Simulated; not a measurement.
Job for the program: R-PBE0/def2-TZVPPD on H2S (SMILES S) with ghost functions, monomers drawn apart or pushed together. Files ending in .json are basis or fitting sets from the Basis Set Exchange.

Input:
```yaml
crystal:
  periodic: [false, false, false]
  atoms:
    - {symbol: S, position_ang: [0.59624197, 0.39125548, 0.22883725]}
    - {symbol: H, position_ang: [0.16097036, 0.80605790, 1.43809472]}
    - {symbol: H, position_ang: [-0.63877004, 0.04382232, -0.16652665]}
basis:
  gaussian:
    orbitals: def2-TZVPPD.json
    ghost_atoms:
      - {symbol: C, position_ang: [-0.35160866, -1.25486054, 4.06265017]}
      - {symbol: S, position_ang: [-0.40145248, 0.53765366, 4.39386487]}
      - {symbol: H, position_ang: [0.05645730, -1.79692897, 4.91251389]}
      - {symbol: H, position_ang: [-1.38518400, -1.56195720, 3.91225860]}
      - {symbol: H, position_ang: [0.21558312, -1.46773356, 3.15900079]}
      - {symbol: H, position_ang: [0.91810065, 0.71130109, 4.57458116]}
hamiltonian:
  xc: {name: PBE0}
scf: {lower_state_search: off}
```

The log:

```
WARN dft: RAYON_NUM_THREADS=1 ignored (pool sized by the plan → 1); use --threads N
Functional definition: PBE0
these checks for a lower state are left out or cut short: stability, starts, cluster_reference, orbital_swaps, neighbouring_geometries, increment
integrals: 0.16 GiB planned
1153 factors; their error is unknown
mean field: 1.24 GiB planned
mean field evaluation 1: about -10864.0677 eV, gradient 1.2e1 eV
mean field evaluation 2: about -10864.2114 eV, gradient 1.1e1 eV
mean field evaluation 4: about -10864.4872 eV, gradient 3.7e-1 eV
mean field evaluation 8: about -10864.5135 eV, gradient 2.8e-3 eV
mean field -10864.51347984 eV, -399.2635061525 hartree, gradient 6.3e-6 eV, S^2 0.000000; 0 other end points of the search recorded, 0 dependent functions left out
reference -10864.51351771 eV, -399.2635075442 hartree; 9, 9 occupied and 232, 232 virtual orbitals, 1153 factors
Total energy: -10864.51351771 eV, -399.2635075442 hartree
Checks for a lower state left out: stability, starts, cluster_reference, orbital_swaps, neighbouring_geometries, increment
```

Self-consistency was reached.

Cost: about 2.6 core-seconds (a rough figure).
